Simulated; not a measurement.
Relaxed structures of C3H5S (charge +1), singlet (PBE0-D4/def2-TZVP; forces vanish, vibrations not checked; lower isomers may exist, and structures with a doubtful reference or unclear bonds are left out; Å). Basis: def2-TZVPP; cores frozen in the correlated methods.

**Question.** Rank them by CCSD(T) energy, lowest first, and give each one's height above the lowest. Links in brackets join atoms within 1.22 times the sum of their covalent radii (1.1 for two metals). (An estimate is asked for; the value comes from the calculation.)
A.
C₃H₅S ([CH][C][CH2][SH2]), total charge +1
```
9
angstrom
C 0.1475 0.3732 -0.5898
C -0.9246 0.3070 0.3623
C -1.8073 0.2377 1.1697
S 1.6424 -0.3525 0.2325
H 0.4444 1.3975 -0.8324
H -0.0410 -0.1905 -1.5048
H 1.2057 -1.6289 0.3217
H 2.4270 -0.5940 -0.8457
H -2.6062 0.1875 1.8777
```
B.
C₃H₅S ([SH][C]1[CH2][CH2]1), total charge +1
```
9
angstrom
C 0.0206 0.2277 -0.9057
C -0.2660 -0.0118 0.4898
C 1.0243 -0.4499 0.0105
S -1.2303 0.0725 1.7780
H 0.1878 1.2602 -1.2052
H -0.5256 -0.3719 -1.6310
H 1.1820 -1.5228 -0.0766
H 1.8944 0.1085 0.3492
H -2.2872 0.6874 1.1909
```
C.
C₃H₅S ([CH3][CH2][C][S]), total charge +1
```
9
angstrom
C 0.1608 0.2260 -1.3625
C -0.1626 -0.1829 1.0468
C 0.7134 -0.3702 -0.0491
S -1.1058 0.0302 2.1782
H 0.0165 1.3013 -1.2708
H -0.7792 -0.2486 -1.6396
H 0.8892 -1.4534 -0.1389
H 1.6771 0.0847 0.2278
H 0.8973 0.0333 -2.1417
```

**Answer.** The calculation gives: C (0.00 kcal/mol), B (25.84 kcal/mol), A (37.83 kcal/mol). Heights count from the lowest.

No T1 diagnostic of these runs exceeds 0.018.

For scale, one of the runs: CCSD(T)/def2-TZVPP, 205 basis functions, launched by `dft run in.yaml --threads 2 --pin off --events-out ev --progress --plain --max-ram 4352MiB`. The run took 84 s on 2 CPU threads of an Arm Neoverse V1 (shared host), with 2.6 GiB of host memory at its peak.
